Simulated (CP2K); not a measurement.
# AlNH3O (SMILES [NH2][Al][OH]) at UB3LYP/6-31G(d) (spherical functions)

What is the vertical ionisation energy of AlNH3O at UB3LYP/6-31G* (spherical functions)? 

The results are computed with CP2K 2026.2.

4 further runs of the same task are left out: 3 that didn't finish, 1 set aside as unsound or not needed. Runs told in other sessions of the task aren't counted.

**1. Starting point**

AlNH3O: 6 atoms, total charge 0, spin state doublet. As SMILES, `[NH2][Al][OH]`. Geometry: relaxed at PBE0-D4/def2-TZVP. This is one conformer, not always the lowest.

Bond lengths: N1–Al2 1.769 Å, Al2–O3 1.705 Å, N1–H4 1.009 Å, N1–H5 1.006 Å, O3–H6 0.956 Å. Angles: N1–Al2–O3 116.1°, Al2–N1–H4 124.1°, Al2–N1–H5 125.0°, Al2–O3–H6 122.8°, H4–N1–H5 110.9°.

**2. The energy at UB3LYP/6-31G(d) (spherical functions)**

File gas.inp:

```
&GLOBAL
  PROJECT gas
  RUN_TYPE ENERGY
  PRINT_LEVEL MEDIUM
&END GLOBAL

&FORCE_EVAL
  METHOD Quickstep
  &DFT
    BASIS_SET_FILE_NAME ./6_31gs.basis
    POTENTIAL_FILE_NAME POTENTIAL
    CHARGE 0
    MULTIPLICITY 2
    UKS T
    &QS
      METHOD GAPW
      EPS_DEFAULT 1.0E-10
    &END QS
    &MGRID
      CUTOFF 280
      REL_CUTOFF 50
      NGRIDS 4
    &END MGRID
    &POISSON
      PERIODIC NONE
      POISSON_SOLVER MULTIPOLE
    &END POISSON
    &SCF
      SCF_GUESS ATOMIC
      EPS_SCF 1.0E-06
      MAX_SCF 60
      ADDED_MOS 3
      &DIAGONALIZATION
        ALGORITHM STANDARD
      &END DIAGONALIZATION
      &MIXING
        METHOD DIRECT_P_MIXING
        ALPHA 0.4
      &END MIXING
    &END SCF
    &XC
      &XC_FUNCTIONAL
        &HYB_GGA_XC_B3LYP
        &END HYB_GGA_XC_B3LYP
      &END XC_FUNCTIONAL
      &HF
        FRACTION 0.2
        &SCREENING
          EPS_SCHWARZ 1.0E-10
          SCREEN_ON_INITIAL_P F
        &END SCREENING
        &INTERACTION_POTENTIAL
          POTENTIAL_TYPE COULOMB
        &END INTERACTION_POTENTIAL
        &MEMORY
          MAX_MEMORY 1050
        &END MEMORY
      &END HF
    &END XC
    &PRINT
      &MOMENTS
        PERIODIC F
        REFERENCE COM
        MAX_MOMENT 1
      &END MOMENTS
      &MO ON
        ENERGIES T
        OCCUPATION_NUMBERS T
        NDIGITS 6
        &EACH
          QS_SCF 0
        &END EACH
        ADD_LAST NUMERIC
      &END MO
      &LOWDIN ON
      &END LOWDIN
      &HIRSHFELD OFF
      &END HIRSHFELD
      &MO_MOLDEN ON
        NDIGITS 8
      &END MO_MOLDEN
    &END PRINT
  &END DFT
  &SUBSYS
    &CELL
      ABC [angstrom] 10.4 8.5 10
      PERIODIC NONE
    &END CELL
    &COORD
      N     -0.923900     0.240200    -0.760800
      Al     0.595200     0.601300     0.070700
      O      1.194100    -0.618500     1.101200
      H     -1.434300    -0.623600    -0.657200
      H     -1.394700     0.861600    -1.396800
      H      2.005700    -0.525100     1.596800
    &END COORD
    &TOPOLOGY
      &CENTER_COORDINATES
      &END CENTER_COORDINATES
    &END TOPOLOGY
    &KIND N
      BASIS_SET 6-31Gs
      POTENTIAL ALL
      LEBEDEV_GRID 194
      RADIAL_GRID 100
    &END KIND
    &KIND Al
      BASIS_SET 6-31Gs
      POTENTIAL ALL
      LEBEDEV_GRID 194
      RADIAL_GRID 100
    &END KIND
    &KIND O
      BASIS_SET 6-31Gs
      POTENTIAL ALL
      LEBEDEV_GRID 194
      RADIAL_GRID 100
    &END KIND
    &KIND H
      BASIS_SET 6-31Gs
      POTENTIAL ALL
      LEBEDEV_GRID 194
      RADIAL_GRID 100
    &END KIND
  &END SUBSYS
&END FORCE_EVAL
```

On the command line:

```bash
$ OMP_NUM_THREADS=1 cp2k.psmp gas.inp > gas.out
```

The log of the run:

```text
CP2K| version string:                                       CP2K version 2026.2
[...]
 GLOBAL| Method name                                                        CP2K
[...]
 GLOBAL| Run type                                                         ENERGY
[...]
 DFT| Spin unrestricted (spin-polarized) Kohn-Sham calculation               UKS
 DFT| Multiplicity                                                             2
[...]
 DFT| Charge                                                                   0
[...]
 FUNCTIONAL| HYB_GGA_XC_B3LYP:
[...]
 QS| Method:                                                                GAPW
[...]
 QS| Density cutoff [a.u.]:                                                140.0
[...]
 QS| Relative density cutoff [a.u.]:                                        25.0
[...]
                             - Atoms:                                          6
[...]
                             - Spherical basis functions:                     52
[...]
 Number of electrons:                                                         16
[...]
     1 P_Mix/Diag. 0.40E+00    8.2     0.37687389      -374.4885441799 -3.74E+02
[...]
    16 DIIS/Diag.  0.17E-05    2.9     0.00000053      -374.2422109126 -7.90E-12
  *** SCF run converged in    16 steps ***
[...]
  Overlap energy of the core charge distribution:               0.00000053747933
  Self energy of the core charge distribution:               -230.88338509162890
  Core Hamiltonian energy:                                   -144.98595203839847
  Hartree energy:                                              66.84314471978288
  Exchange-correlation energy:                                 -9.76390878088995
  Hartree-Fock Exchange energy:                                -6.82980144434277
[...]
  Ideal and single determinant S**2 :                    0.750000       0.751560
[...]
                     Mulliken Population Analysis
 #  Atom  Element  Kind  Atomic population (alpha,beta) Net charge  Spin moment
       1     N        1         3.952394     3.922161    -0.874555     0.030234
       2     Al       2         6.663816     5.783356     0.552828     0.880459
       3     O        3         4.412306     4.334301    -0.746608     0.078005
       4     H        4         0.344909     0.327525     0.327566     0.017383
       5     H        4         0.337622     0.338458     0.323920    -0.000837
       6     H        4         0.288953     0.294198     0.416848    -0.005245
 # Total charge and spin       16.000000    15.000000     0.000000     1.000000
[...]
  Dipole moment [Debye]
    X=  0.9896062E-01 Y=  0.6804303E+00 Z= -0.2639584E+00  Total=      0.7365138
 ENERGY| Total FORCE_EVAL ( QS ) energy [hartree]           -374.242210912630185
[...]
```

It took 64 s on 1 thread of Intel Xeon Platinum 8488C (Sapphire Rapids), shared host; peak memory 0.71 GiB.

**3. The singlet cation at the same level**

File gas.inp:

```
&GLOBAL
   PROJECT_NAME gas
   RUN_TYPE ENERGY
   PRINT_LEVEL MEDIUM
&END GLOBAL
&FORCE_EVAL
   METHOD QS
   &DFT
      BASIS_SET_FILE_NAME ./6_31gs.basis
      POTENTIAL_FILE_NAME POTENTIAL
      CHARGE 1
      &QS
         METHOD GAPW
         EPS_DEFAULT 1.0E-10
      &END QS
      &MGRID
         CUTOFF 280
         REL_CUTOFF 50
         NGRIDS 4
      &END MGRID
      &POISSON
         PERIODIC NONE
         POISSON_SOLVER MULTIPOLE
      &END POISSON
      &SCF
         SCF_GUESS ATOMIC
         EPS_SCF 1.0E-07
         MAX_SCF 150
         ADDED_MOS 5
         &DIAGONALIZATION
            ALGORITHM STANDARD
         &END DIAGONALIZATION
         &MIXING
            METHOD DIRECT_P_MIXING
            ALPHA 0.4
         &END MIXING
      &END SCF
      &XC
         &XC_FUNCTIONAL
            &HYB_GGA_XC_B3LYP
            &END HYB_GGA_XC_B3LYP
         &END XC_FUNCTIONAL
         &HF
            FRACTION 0.2
            &SCREENING
               EPS_SCHWARZ 1.0E-10
            &END SCREENING
            &MEMORY
               MAX_MEMORY 1050
            &END MEMORY
         &END HF
      &END XC
      &PRINT
         &MOMENTS
            PERIODIC F
            REFERENCE COM
            MAX_MOMENT 1
         &END MOMENTS
         &MO ON
            ENERGIES T
            OCCUPATION_NUMBERS T
            NDIGITS 6
            &EACH
               QS_SCF 0
            &END EACH
            ADD_LAST NUMERIC
         &END MO
         &LOWDIN ON
         &END LOWDIN
         &HIRSHFELD OFF
         &END HIRSHFELD
      &END PRINT
   &END DFT
   &SUBSYS
      &CELL
         ABC 10.4 8.5 10
         PERIODIC NONE
      &END CELL
      &COORD
         N     -0.923900     0.240200    -0.760800
         Al     0.595200     0.601300     0.070700
         O      1.194100    -0.618500     1.101200
         H     -1.434300    -0.623600    -0.657200
         H     -1.394700     0.861600    -1.396800
         H      2.005700    -0.525100     1.596800
      &END COORD
      &TOPOLOGY
         &CENTER_COORDINATES
         &END CENTER_COORDINATES
      &END TOPOLOGY
      &KIND N
         BASIS_SET 6-31Gs
         POTENTIAL ALL
         LEBEDEV_GRID 194
         RADIAL_GRID 100
      &END KIND
      &KIND Al
         BASIS_SET 6-31Gs
         POTENTIAL ALL
         LEBEDEV_GRID 194
         RADIAL_GRID 100
      &END KIND
      &KIND O
         BASIS_SET 6-31Gs
         POTENTIAL ALL
         LEBEDEV_GRID 194
         RADIAL_GRID 100
      &END KIND
      &KIND H
         BASIS_SET 6-31Gs
         POTENTIAL ALL
         LEBEDEV_GRID 194
         RADIAL_GRID 100
      &END KIND
   &END SUBSYS
&END FORCE_EVAL
```

On the command line:

```bash
$ OMP_NUM_THREADS=1 cp2k.psmp -i gas.inp > gas.out 2>&1
```

The log of the run:

```text
CP2K| version string:                                       CP2K version 2026.2
[...]
 GLOBAL| Method name                                                        CP2K
[...]
 GLOBAL| Run type                                                         ENERGY
[...]
 DFT| Spin restricted Kohn-Sham (RKS) calculation                            RKS
 DFT| Multiplicity                                                             1
[...]
 DFT| Charge                                                                   1
[...]
 FUNCTIONAL| HYB_GGA_XC_B3LYP:
[...]
 QS| Method:                                                                GAPW
[...]
 QS| Density cutoff [a.u.]:                                                140.0
[...]
 QS| Relative density cutoff [a.u.]:                                        25.0
[...]
                             - Atoms:                                          6
[...]
                             - Spherical basis functions:                     52
[...]
 Number of electrons:                                                         30
[...]
     1 P_Mix/Diag. 0.40E+00    5.6     0.67152399      -367.2442695641 -3.67E+02
[...]
    17 DIIS/Diag.  0.56E-07    1.7     0.00000001      -373.9538917766  2.44E-12
  *** SCF run converged in    17 steps ***
[...]
  Overlap energy of the core charge distribution:               0.00000053747933
  Self energy of the core charge distribution:               -230.88338509162890
  Core Hamiltonian energy:                                   -145.36354744115400
  Hartree energy:                                              67.26841658337899
  Exchange-correlation energy:                                 -9.52361172183299
  Hartree-Fock Exchange energy:                                -6.76846131861533
[...]
                     Mulliken Population Analysis
 #  Atom  Element  Kind  Atomic population                           Net charge
       1     N        1          7.811213                             -0.811213
       2     Al       2         11.838793                              1.161207
       3     O        3          8.624017                             -0.624017
       4     H        4          0.588212                              0.411788
       5     H        4          0.612281                              0.387719
       6     H        4          0.525483                              0.474517
 # Total charge                             30.000000                  1.000000
[...]
  Dipole moment [Debye]
    X=  0.1803197E+01 Y=  0.3926049E+01 Z= -0.7904533E+00  Total=      4.3920609
 ENERGY| Total FORCE_EVAL ( QS ) energy [hartree]           -373.953891776633668
[...]
```

Run time: 38 s. Hardware: 1 thread of Intel Xeon Platinum 8488C (Sapphire Rapids), shared host; peak memory 0.59 GiB.

**4. Outcome**

Level: UB3LYP/6-31G* (spherical functions).

| quantity | value |
| --- | --- |
| doublet AlNH3O: total energy | -374.24221 Eh |
| doublet AlNH3O: dipole moment | 0.74 D |
| doublet AlNH3O: HOMO energy (highest over α and β) | -5.22 eV |
| doublet AlNH3O: LUMO energy (lowest over α and β) | -2.39 eV |
| doublet AlNH3O: ⟨S²⟩ | 0.752 |
| singlet cation: total energy | -373.95389 Eh |
| singlet cation: HOMO energy | -12.80 eV |
| singlet cation: LUMO energy | -10.31 eV |
| singlet cation: HOMO–LUMO gap | 2.49 eV |
| vertical ionisation energy (to the singlet cation) | 7.846 eV |

In words: The vertical ionisation energy comes to 7.85 eV (181 kcal/mol). Only the singlet of the ionised species was computed; a triplet could lie lower.
